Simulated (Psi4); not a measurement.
# [NO2]+ (SMILES O=[N+]=O) at BLYP/def2-TZVPPD

What is the vertical singlet–triplet gap of [NO2]+ at BLYP/def2-TZVPPD? 

The results are computed with Psi4 1.11.

**1. The structure to begin with**

The species is [NO2]+ (3 atoms), meant as a singlet with charge +1. As SMILES, `O=[N+]=O`. The coordinates come from a PBE0-D4/def2-TZVP relaxation.

Bond lengths: O1–N2 1.110 Å, N2–O3 1.110 Å. Angles: O1–N2–O3 180.0°.

**2. Energy and gradient at BLYP/def2-TZVPPD**

no2.py

```python
import psi4

psi4.set_memory(1600000000)
psi4.set_num_threads(1)
psi4.set_output_file('output.dat', False)

mol = psi4.geometry("""
1 1
O     -0.572980     0.927020    -0.209580
N     -0.000010    -0.000010     0.000000
O      0.572990    -0.927010     0.209580
symmetry c1
no_reorient
no_com
""")

psi4.set_options({
    'basis': 'def2-TZVPPD',
    'reference': 'rks',
    'puream': True,
    'e_convergence': 1e-09,
    'd_convergence': 1e-08,
    'scf_type': 'pk',
    'dft_radial_points': 99,
    'dft_spherical_points': 590,
})

result, w = psi4.gradient('blyp', return_wfn=True)
psi4.oeprop(w, 'DIPOLE', 'LOWDIN_CHARGES', 'WIBERG_LOWDIN_INDICES')
print('gradient / Eh bohr^-1')
print(result.np.round(6))
print(f'energy = {w.energy():.10f} Eh')
```

The run is started by

```
$ python no2.py
```

output.dat:

```text
[...]
  Running in c1 symmetry.
[...]
  Nuclear repulsion =   68.664162171166467
[...]
  Multiplicity = 1
[...]
  Nalpha       = 11
  Nbeta        = 11
[...]
    Number of basis functions: 117
[...]
   @RKS iter   1:  -204.74963527512500    5.42165e-01   3.97266e-03 DIIS/ADIIS
[...]
   @RKS iter   9:  -204.81527331068659   -1.03853e-10   5.14956e-09 DIIS
[...]
    Orbital Energies [Eh]
    ---------------------
    Doubly Occupied:
       1A    -19.289411     2A    -19.289360     3A    -14.653727
       4A     -1.611303     5A     -1.513887     6A     -0.929750
       7A     -0.920900     8A     -0.920900     9A     -0.873261
      10A     -0.713152    11A     -0.713152
[...]
  @RKS Final Energy:  -204.81527331068659
   => Energetics <=
    Nuclear Repulsion Energy =             68.6641621711664669
    One-Electron Energy =                -407.0957568580315638
    Two-Electron Energy =                 157.2700777926602882
    DFT Exchange-Correlation Energy =     -23.6537564164818086
    Empirical Dispersion Energy =           0.0000000000000000
    VV10 Nonlocal Energy =                  0.0000000000000000
    Total Energy =                       -204.8152733106865924
[...]
  -Total Gradient:
     Atom            X                  Y                   Z
    ------   -----------------  -----------------  -----------------
       1        0.027820161874    -0.045005386009     0.010175185550
       2        0.000007677622    -0.000020436858     0.000003928155
       3       -0.027827839917     0.045025822415    -0.010179113701
[...]
 Multipole Moments:
 ------------------------------------------------------------------------------------
     Multipole            Electronic (a.u.)      Nuclear  (a.u.)        Total (a.u.)
 ------------------------------------------------------------------------------------
 L = 1.  Multiply by 2.5417464519 to convert [e a0] to [Debye]
 Dipole X            :         -0.0000193            0.0000189           -0.0000004
 Dipole Y            :         -0.0000368            0.0000189           -0.0000179
 Dipole Z            :          0.0000024            0.0000000            0.0000024
 Magnitude           :                                                    0.0000180
[...]
```

On the terminal:

```text
gradient / Eh bohr^-1
[[ 2.7820e-02 -4.5005e-02  1.0175e-02]
 [ 8.0000e-06 -2.0000e-05  4.0000e-06]
 [-2.7828e-02  4.5026e-02 -1.0179e-02]]
energy = -204.8152733107 Eh
```

Wall time 13 s (1 thread of Intel Xeon 6975P-C (Granite Rapids), shared host); peak memory 0.67 GiB.

**3. The triplet: the energy at UBLYP/def2-TZVPPD**

job.py

```python
import psi4

psi4.set_memory(1600000000)
psi4.set_num_threads(1)
psi4.set_output_file('psi4.out', False)

molecule = psi4.geometry("""
1 3
O     -1.08277527     1.75181391    -0.39604880
N     -0.00001890    -0.00001890     0.00000000
O      1.08279417    -1.75179501     0.39604880
units bohr
symmetry c1
""")

psi4.set_options({
    'basis': 'def2-TZVPPD',
    'reference': 'uks',
    'puream': True,
    'e_convergence': 1e-09,
    'd_convergence': 1e-08,
    'scf_type': 'pk',
    'dft_radial_points': 99,
    'dft_spherical_points': 590,
    'maxiter': 100,
})

e, wfn = psi4.energy("blyp", return_wfn=True)
psi4.oeprop(wfn, "WIBERG_LOWDIN_INDICES", "DIPOLE", "LOWDIN_CHARGES", title="BLYP")
print('E =', round(e, 9))
for k, v in sorted(psi4.core.scalar_variables().items()):
    print(f'{k:45s} {v:18.10f}')
```

The run is started by

```
$ python job.py
```

psi4.out:

```text
[...]
  Running in c1 symmetry.
[...]
  Nuclear repulsion =   68.664162361828446
[...]
  Multiplicity = 3
[...]
  Nalpha       = 12
  Nbeta        = 10
[...]
    Number of basis functions: 117
[...]
   @UKS iter   1:  -204.54208532653286    7.49716e-01   2.42334e-03 DIIS/ADIIS
[...]
   @UKS iter  11:  -204.57799120845544   -3.84546e-11   6.78610e-09 DIIS
[...]
   @S^2 Observed:                2.003319274E+00
[...]
    Orbital Energies [Eh]
    ---------------------
    Alpha Occupied:
       1A    -19.307228     2A    -19.307173     3A    -14.561572
       4A     -1.613000     5A     -1.522648     6A     -0.944809
       7A     -0.939995     8A     -0.911251     9A     -0.885179
      10A     -0.768771    11A     -0.727858    12A     -0.465330
    Alpha Virtual:
      13A     -0.428629    14A     -0.315251    15A     -0.146343
      16A     -0.143848    17A     -0.143230    18A     -0.131184
      19A     -0.088941    20A     -0.071926    21A     -0.068657
      22A     -0.028511    23A     -0.028031    24A      0.003535
      25A      0.067672    26A      0.128531    27A      0.128534
[...]
  @UKS Final Energy:  -204.57799120845544
   => Energetics <=
    Nuclear Repulsion Energy =             68.6641623618284456
    One-Electron Energy =                -407.0439077720135401
    Two-Electron Energy =                 157.5384701261462226
    DFT Exchange-Correlation Energy =     -23.7367159244165755
    Empirical Dispersion Energy =           0.0000000000000000
    VV10 Nonlocal Energy =                  0.0000000000000000
    Total Energy =                       -204.5779912084554439
[...]
 Multipole Moments:
 ------------------------------------------------------------------------------------
     Multipole            Electronic (a.u.)      Nuclear  (a.u.)        Total (a.u.)
 ------------------------------------------------------------------------------------
 L = 1.  Multiply by 2.5417464519 to convert [e a0] to [Debye]
 Dipole X            :          0.0000071            0.0000001            0.0000072
 Dipole Y            :          0.0000064           -0.0000000            0.0000064
 Dipole Z            :          0.0000054            0.0000000            0.0000054
 Magnitude           :                                                    0.0000110
[...]
```

The script printed:

```text
E = -204.577991208
CURRENT ENERGY                                   -204.5779912085
CURRENT REFERENCE ENERGY                         -204.5779912085
DD SOLVATION ENERGY                                 0.0000000000
DFT FUNCTIONAL TOTAL ENERGY                      -204.5779912085
DFT TOTAL ENERGY                                 -204.5779912085
DFT VV10 ENERGY                                     0.0000000000
DFT XC ENERGY                                     -23.7367159244
GRID ELECTRONS ALPHA                               11.9999999953
GRID ELECTRONS BETA                                 9.9999999992
GRID ELECTRONS TOTAL                               21.9999999945
NUCLEAR REPULSION ENERGY                           68.6641623618
ONE-ELECTRON ENERGY                              -407.0439077720
PCM POLARIZATION ENERGY                             0.0000000000
PE ENERGY                                           0.0000000000
SCF ITERATION ENERGY                             -204.5779912085
SCF ITERATIONS                                     11.0000000000
SCF TOTAL ENERGY                                 -204.5779912085
TWO-ELECTRON ENERGY                               157.5384701261
XC GRID RADIAL POINTS                              99.0000000000
XC GRID SPHERICAL POINTS                          590.0000000000
XC GRID TOTAL POINTS                           171844.0000000000
```

Run time: 13 s. Hardware: 1 thread of Intel Xeon 6975P-C (Granite Rapids), shared host; peak memory 0.67 GiB.

**4. Outcome**

Level: BLYP/def2-TZVPPD.

| quantity | value |
| --- | --- |
| singlet: total energy | -204.81527 Eh |
| singlet: HOMO energy | -19.41 eV |
| singlet: LUMO energy | -11.88 eV |
| singlet: HOMO–LUMO gap | 7.53 eV |
| singlet: largest force on an atom | 2.772 eV/Å |
| triplet: total energy | -204.57799 Eh |
| triplet: HOMO energy (highest over α and β) | -12.66 eV |
| triplet: ⟨S²⟩ | 2.003 |
| vertical energy of the triplet above the singlet | 6.457 eV |

What this shows: At this shape the triplet lies 6.46 eV (149 kcal/mol) above the singlet. The largest force (singlet) is 2.77 eV/Å: the shape isn't a stationary point for this species at this level.
